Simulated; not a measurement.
A run for the program: R-RI-MP2/aug-cc-pV(T+d)Z on CH5N (SMILES CN) with ghost functions. Files ending in .json are basis or fitting sets from the Basis Set Exchange.

Input:
```yaml
crystal:
  periodic: [false, false, false]
  atoms:
    - {symbol: C, position_ang: [-0.17861423, 0.55785707, 3.53968958]}
    - {symbol: N, position_ang: [0.37093694, -0.71083603, 3.06515167]}
    - {symbol: H, position_ang: [-1.19647358, 0.66935234, 3.16338732]}
    - {symbol: H, position_ang: [0.40796863, 1.37878840, 3.12487285]}
    - {symbol: H, position_ang: [-0.20378821, 0.67415677, 4.63171466]}
    - {symbol: H, position_ang: [-0.16538628, -1.49427720, 3.41695623]}
    - {symbol: H, position_ang: [1.32519439, -0.83459151, 3.38013565]}
basis:
  gaussian:
    orbitals: aug-cc-pV_T+d_Z.json
    fitting: {mean_field: def2-universal-JKFIT, correlation: aug-cc-pVTZ-RIFIT.json}
    ghost_atoms:
      - {symbol: Cl, position_ang: [0.01282134, -0.03239786, 0.03733617]}
      - {symbol: H, position_ang: [-0.19402294, 0.39193643, -1.15764732]}
magnetization: {spin_polarized: false}
correlation: {method: mp2, electrons: outside_noble_gas}
scf: {lower_state_search: off}
```

The head of its log:

```
WARN dft: RAYON_NUM_THREADS=1 ignored (pool sized by the plan → 1); use --threads N
Functional definition: HF
these checks for a lower state are left out or cut short: stability, starts, cluster_reference, orbital_swaps, neighbouring_geometries, increment
integrals: 0.27 GiB planned
388 factors; integrals over basis functions are off by at most 1.4e0 eV
mean field: 0.45 GiB planned
mean field evaluation 1: about -2589.5974 eV, gradient 3.3e1 eV
mean field evaluation 2: about -2591.4359 eV, gradient 1.7e1 eV
mean field evaluation 4: about -2592.0326 eV, gradient 5.9e-1 eV
mean field -2592.03404496 eV, -95.2554942085 hartree, gradient 2.9e-6 eV, S^2 0.000000; 0 other end points of the search recorded, 0 dependent functions left out
2 core orbitals not correlated
635 factors; their error is unknown
reference -2592.03404496 eV, -95.2554942085 hartree; 7, 7 occupied and 276, 276 virtual orbitals, 635 factors
```

### Question
Predict the final total energy.

### Answer
-95.6672 hartree.
